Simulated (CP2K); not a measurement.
**B2PLYP-D4/STO-3G (ngrids 4) run of H2S2 (SMILES SS)**

Aim: the vertical singlet–triplet gap of H2S2 at B2PLYP-D4/STO-3G (ngrids 4), from 2 runs. 

The calculation is run with CP2K 2026.2.

3 further runs of the same task are left out: 1 that didn't finish, 2 set aside as unsound or not needed.

## 1. The system as given

H2S2: 4 atoms, total charge 0, spin state singlet. SMILES: `SS`. Geometry: relaxed at PBE0-D4/def2-TZVP.

Bond lengths: S1–S2 2.046 Å, S1–H3 1.347 Å, S2–H4 1.347 Å. Angles: S1–S2–H4 98.6°, S2–S1–H3 98.6°.

## 2. A single-point energy at B2PLYP-D4/STO-3G (ngrids 4)

Input file molecule.xyz:

```xyz
4

S      0.784480    -0.789210     0.166690
S      0.060220     1.121560     0.067360
H     -0.225420    -1.352590     0.856880
H     -0.619290     1.020250    -1.090950
```

Input file run.inp:

```
&GLOBAL
    PROJECT run
    RUN_TYPE ENERGY
    PRINT_LEVEL MEDIUM
&END

&FORCE_EVAL
    METHOD QUICKSTEP
    &DFT
        BASIS_SET_FILE_NAME ./sto_3g.basis
        POTENTIAL_FILE_NAME POTENTIAL
        &QS
            METHOD GAPW
            EPS_DEFAULT 1.0E-10
        &END
        &MGRID
            CUTOFF 320
            REL_CUTOFF 60
            NGRIDS 4
        &END
        &POISSON
            PERIODIC NONE
            POISSON_SOLVER MULTIPOLE
        &END
        &SCF
            SCF_GUESS ATOMIC
            EPS_SCF 1.0E-07
            MAX_SCF 80
            ADDED_MOS 10
            &DIAGONALIZATION
                ALGORITHM STANDARD
            &END
            &MIXING
                METHOD DIRECT_P_MIXING
                ALPHA 0.4
            &END
        &END
        &XC
            &XC_FUNCTIONAL
                &GGA_X_B88
                    SCALE 0.47
                &END
                &GGA_C_LYP
                    SCALE 0.73
                &END
            &END
            &HF
                FRACTION 0.53
                &SCREENING
                    EPS_SCHWARZ 1.0E-09
                &END
                &MEMORY
                    MAX_MEMORY 1050
                &END
            &END
            &WF_CORRELATION
                &MP2
                    METHOD DIRECT_CANONICAL
                &END
                SCALE_S 0.27
                SCALE_T 0.27
                MEMORY 900
            &END
            &VDW_POTENTIAL
                POTENTIAL_TYPE PAIR_POTENTIAL
                &PAIR_POTENTIAL
                    TYPE DFTD4
                    REFERENCE_FUNCTIONAL B2PLYP
                &END
            &END
        &END
        &PRINT
            &MOMENTS
                PERIODIC F
                REFERENCE COM
                MAX_MOMENT 1
            &END
            &MO ON
                ENERGIES T
                OCCUPATION_NUMBERS T
                NDIGITS 6
                &EACH
                    QS_SCF 0
                &END
                ADD_LAST NUMERIC
            &END
            &HIRSHFELD OFF
            &END
        &END
    &END
    &SUBSYS
        &CELL
            ABC 8.4 9.5 8.9
            PERIODIC NONE
        &END
        &TOPOLOGY
            COORD_FILE_NAME molecule.xyz
            COORD_FILE_FORMAT XYZ
            &CENTER_COORDINATES
            &END
        &END
        &KIND S
            BASIS_SET STO-3G
            POTENTIAL ALL
        &END
        &KIND H
            BASIS_SET STO-3G
            POTENTIAL ALL
        &END
    &END
&END
```

The run is started by

```
$ OMP_NUM_THREADS=1 cp2k.psmp run.inp > run.out
```

What it wrote:

```text
CP2K| version string:                                       CP2K version 2026.2
[...]
 GLOBAL| Method name                                                        CP2K
[...]
 GLOBAL| Run type                                                         ENERGY
[...]
 *** WARNING in qs_environment.F:2210 :: More added MOs requested than     ***
 *** available. The full set of unoccupied MOs will be used. Use           ***
 *** 'ADDED_MOS -1' to always use all available MOs and to get rid of this ***
[...]
 DFT| Spin restricted Kohn-Sham (RKS) calculation                            RKS
 DFT| Multiplicity                                                             1
[...]
 DFT| Charge                                                                   0
[...]
 FUNCTIONAL| GGA_X_B88:
[...]
 FUNCTIONAL| GGA_C_LYP:
[...]
 QS| Method:                                                                GAPW
[...]
 QS| Density cutoff [a.u.]:                                                160.0
[...]
 QS| Relative density cutoff [a.u.]:                                        30.0
[...]
                             - Atoms:                                          4
[...]
                             - Spherical basis functions:                     20
[...]
 Number of electrons:                                                         34
[...]
     1 P_Mix/Diag. 0.40E+00    0.7     0.69686225      -788.0438270528 -7.88E+02
[...]
    13 DIIS/Diag.  0.10E-07    0.6     0.00000001      -788.3874662841  0.00E+00
  *** SCF run converged in    13 steps ***
[...]
  Overlap energy of the core charge distribution:               0.00000056840397
  Self energy of the core charge distribution:               -346.70793217541888
  Core Hamiltonian energy:                                   -444.10007398338939
  Hartree energy:                                              80.86773655647850
  Exchange-correlation energy:                                 -4.26324846397642
  Hartree-Fock Exchange energy:                               -27.10236119202567
  Dispersion energy:                                           -0.00164127398985
[...]
                     Mulliken Population Analysis
 #  Atom  Element  Kind  Atomic population                           Net charge
       1     S        1         15.973971                              0.026029
       2     S        1         15.973874                              0.026126
       3     H        2          1.025983                             -0.025983
       4     H        2          1.026172                             -0.026172
 # Total charge                             34.000000                  0.000000
[...]
  Dipole moment [Debye]
    X= -0.1009002E+01 Y= -0.3979285E+00 Z= -0.2785385E+00  Total=      1.1198285
[...]
 ENERGY| Total FORCE_EVAL ( QS ) energy [hartree]           -788.404777367428551
[...]
```

Wall time 8.1 s (1 thread of Arm Neoverse V1, shared host); peak memory 0.53 GiB.

## 3. The triplet

molecule.xyz is that of step 2.

Input file run.inp:

```
&GLOBAL
    PROJECT run
    RUN_TYPE ENERGY
    PRINT_LEVEL MEDIUM
&END GLOBAL

&FORCE_EVAL
    METHOD QUICKSTEP
    &DFT
        BASIS_SET_FILE_NAME ./sto_3g.basis
        POTENTIAL_FILE_NAME POTENTIAL
        MULTIPLICITY 3
        UKS T
        &QS
            METHOD GAPW
            EPS_DEFAULT 1.0E-10
        &END QS
        &MGRID
            CUTOFF 320
            REL_CUTOFF 60
            NGRIDS 4
        &END MGRID
        &POISSON
            PERIODIC NONE
            POISSON_SOLVER MULTIPOLE
        &END POISSON
        &SCF
            SCF_GUESS ATOMIC
            EPS_SCF 1.0E-07
            MAX_SCF 60
            ADDED_MOS 3
            &DIAGONALIZATION
                ALGORITHM STANDARD
            &END DIAGONALIZATION
            &MIXING
                METHOD DIRECT_P_MIXING
                ALPHA 0.4
            &END MIXING
        &END SCF
        &XC
            &XC_FUNCTIONAL
                &GGA_X_B88
                    SCALE 0.47
                &END GGA_X_B88
                &GGA_C_LYP
                    SCALE 0.73
                &END GGA_C_LYP
            &END XC_FUNCTIONAL
            &HF
                FRACTION 0.53
                &SCREENING
                    EPS_SCHWARZ 1.0E-09
                &END SCREENING
                &MEMORY
                    MAX_MEMORY 1050
                &END MEMORY
            &END HF
            &WF_CORRELATION
                &MP2
                    METHOD DIRECT_CANONICAL
                &END MP2
                SCALE_S 0.27
                SCALE_T 0.27
                MEMORY 900
            &END WF_CORRELATION
            &VDW_POTENTIAL
                POTENTIAL_TYPE PAIR_POTENTIAL
                &PAIR_POTENTIAL
                    TYPE DFTD4
                    REFERENCE_FUNCTIONAL B2PLYP
                &END PAIR_POTENTIAL
            &END VDW_POTENTIAL
        &END XC
        &PRINT
            &MOMENTS
                PERIODIC F
                REFERENCE COM
                MAX_MOMENT 1
            &END MOMENTS
            &MO ON
                ENERGIES T
                OCCUPATION_NUMBERS T
                NDIGITS 6
                &EACH
                    QS_SCF 0
                &END EACH
                ADD_LAST NUMERIC
            &END MO
            &HIRSHFELD OFF
            &END HIRSHFELD
        &END PRINT
    &END DFT
    &SUBSYS
        &CELL
            ABC 8.4 9.5 8.9
            PERIODIC NONE
        &END CELL
        &TOPOLOGY
            COORD_FILE_NAME molecule.xyz
            COORD_FILE_FORMAT XYZ
            &CENTER_COORDINATES
            &END CENTER_COORDINATES
        &END TOPOLOGY
        &KIND S
            BASIS_SET STO-3G
            POTENTIAL ALL
        &END KIND
        &KIND H
            BASIS_SET STO-3G
            POTENTIAL ALL
        &END KIND
    &END SUBSYS
&END FORCE_EVAL
```

The run is started by

```
$ OMP_NUM_THREADS=1 cp2k.psmp run.inp > run.out
```

What it wrote, cut to the lines that bear on the results:

```text
CP2K| version string:                                       CP2K version 2026.2
[...]
 GLOBAL| Method name                                                        CP2K
[...]
 GLOBAL| Run type                                                         ENERGY
[...]
 DFT| Spin unrestricted (spin-polarized) Kohn-Sham calculation               UKS
 DFT| Multiplicity                                                             3
[...]
 DFT| Charge                                                                   0
[...]
 FUNCTIONAL| GGA_X_B88:
[...]
 FUNCTIONAL| GGA_C_LYP:
[...]
 QS| Method:                                                                GAPW
[...]
 QS| Density cutoff [a.u.]:                                                160.0
[...]
 QS| Relative density cutoff [a.u.]:                                        30.0
[...]
                             - Atoms:                                          4
[...]
                             - Spherical basis functions:                     20
[...]
 Number of electrons:                                                         18
[...]
     1 P_Mix/Diag. 0.40E+00    1.2     0.45183950      -788.1522675655 -7.88E+02
[...]
    30 DIIS/Diag.  0.76E-07    1.0     0.00000007      -788.1751857222  2.27E-13
  *** SCF run converged in    30 steps ***
[...]
  Overlap energy of the core charge distribution:               0.00000056840397
  Self energy of the core charge distribution:               -346.70793217541888
  Core Hamiltonian energy:                                   -443.67934726669279
  Hartree energy:                                              80.54223638927535
  Exchange-correlation energy:                                 -4.28522195884718
  Hartree-Fock Exchange energy:                               -27.12955194962061
  Dispersion energy:                                           -0.00164127398985
[...]
  Ideal and single determinant S**2 :                    2.000000       2.003252
[...]
                     Mulliken Population Analysis
 #  Atom  Element  Kind  Atomic population (alpha,beta) Net charge  Spin moment
       1     S        1         8.495339     7.470350     0.034311     1.024988
[...]
  Dipole moment [Debye]
    X= -0.1221450E+01 Y= -0.4768241E+00 Z= -0.3364249E+00  Total=      1.3536926
[...]
 ENERGY| Total FORCE_EVAL ( QS ) energy [hartree]           -788.190688027093074
[...]
```

Wall time 34 s (1 thread of Arm Neoverse V1, shared host); peak memory 0.64 GiB.

## 4. Outcome

Level: B2PLYP-D4/STO-3G (ngrids 4).

| quantity | value |
| --- | --- |
| singlet: total energy | -788.40478 Eh |
| singlet: dipole moment (SCF part) | 1.12 D |
| singlet: HOMO energy (SCF part's orbitals) | -5.21 eV |
| singlet: LUMO energy (SCF part's orbitals) | 6.26 eV |
| singlet: HOMO–LUMO gap (SCF part's orbitals) | 11.47 eV |
| singlet: dispersion energy | -4.31 kJ/mol |
| triplet: total energy | -788.19069 Eh |
| triplet: dipole moment (SCF part) | 1.35 D |
| triplet: HOMO energy (SCF part's orbitals) (highest over α and β) | 0.75 eV |
| triplet: dispersion energy | -4.31 kJ/mol |
| triplet: ⟨S²⟩ | 2.003 |
| vertical energy of the triplet above the singlet | 5.826 eV |

At this shape the triplet lies 5.83 eV (562 kJ/mol) above the singlet. In a minimal basis such a difference can be off by several eV, whatever the method.
